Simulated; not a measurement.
Input file:

```yaml
crystal:
  periodic: [false, false, false]
  atoms:
    - {symbol: Si, position_ang: [0.000000, 0.012824, 1.157125]}
    - {symbol: Mg, position_ang: [0.000000, -0.079032, -1.376965]}
    - {symbol: H, position_ang: [0.000000, 1.548403, 0.961068]}
basis:
  gaussian: {orbitals: 6-31G}
magnetization: {spin_polarized: false, initial_magnetization: 1}
correlation: {method: fic_mrcisd_q_relaxed, electrons: all, active_space: {window: {electrons: 7, orbitals: 4}}}
```

```sh
$ dft run in.yaml --threads 1 --pin off --events-out ev --progress --plain --max-ram 2393MiB
```

(1) Roughly how long does this take on 1 thread of Intel Xeon, shared host, and how much host memory?

```
304 factors; integrals over basis functions are off by at most 2.1e-4 eV
mean field evaluation 1: about -13305.7201 eV, gradient 5.5e0 eV
mean field evaluation 2: about -13305.7284 eV, gradient 5.5e0 eV
mean field evaluation 4: about -13305.9937 eV, gradient 8.5e-1 eV
mean field evaluation 8: about -13306.0030 eV, gradient 1.7e-3 eV
mean field evaluation 16: about -13305.7201 eV, gradient 1.0e-2 eV
mean field evaluation 32: about -13305.4844 eV, gradient 3.8e0 eV
mean field evaluation 64: about -13299.1901 eV, gradient 7.5e0 eV
mean field -13306.00297499 eV, -488.9865901982 hartree, gradient 5.8e-6 eV, S^2 0.750000; 5 other end points of the search recorded, 0 dependent functions left out
reference -13306.00297499 eV, -488.9865901982 hartree; 14, 13 occupied and 14, 15 virtual orbitals, 304 factors
state -13306.00297499 eV, -488.9865901982 hartree
contracted CI cycle   1: correlation 0.00000000 eV, 0.0000000000 hartree, residual 9.96e0 eV
contracted CI cycle   2: correlation -2.22334741 eV, -0.0817065102 hartree, residual 3.46e0 eV
contracted CI cycle   3: correlation -2.41658104 eV, -0.0888077151 hartree, residual 1.33e0 eV
...
state -13306.00297499 eV, -488.9865901982 hartree; corrected -13308.80044175 eV, -489.0893952053 hartree
state -13305.71918229 eV, -488.9761610086 hartree
...
contracted CI cycle   4: correlation -2.03289905 eV, -0.0747076622 hartree, residual 5.75e-1 eV
contracted CI cycle   5: correlation -2.03991672 eV, -0.0749655567 hartree, residual 2.41e-1 eV
contracted CI cycle   6: correlation -2.04181430 eV, -0.0750352917 hartree, residual 1.19e-1 eV
contracted CI cycle   7: correlation -2.04230167 eV, -0.0750532019 hartree, residual 6.65e-2 eV
contracted CI cycle   8: correlation -2.04245036 eV, -0.0750586663 hartree, residual 3.73e-2 eV
contracted CI cycle   9: correlation -2.04250500 eV, -0.0750606744 hartree, residual 1.98e-2 eV
contracted CI cycle  10: correlation -2.04251841 eV, -0.0750611669 hartree, residual 1.37e-2 eV
contracted CI cycle  11: correlation -2.04252274 eV, -0.0750613260 hartree, residual 7.37e-3 eV
contracted CI cycle  12: correlation -2.04252437 eV, -0.0750613861 hartree, residual 3.50e-3 eV
contracted CI cycle  13: correlation -2.04252474 eV, -0.0750613999 hartree, residual 1.81e-3 eV
state -13305.71918229 eV, -488.9761610086 hartree; corrected -13307.95364431 eV, -489.0582759734 hartree
state -13306.00297499 eV, -488.9865901982 hartree; corrected -13308.80044175 eV, -489.0893952053 hartree
Total energy: -13308.80044175 eV, -489.0893952053 hartree
```

The active space holds one configuration alone, so it describes no static correlation.

Natural occupations: 2.0000 2.0000 2.0000 1.0000.

Results:

(1) 1.8 s wall and 0.11 GiB.
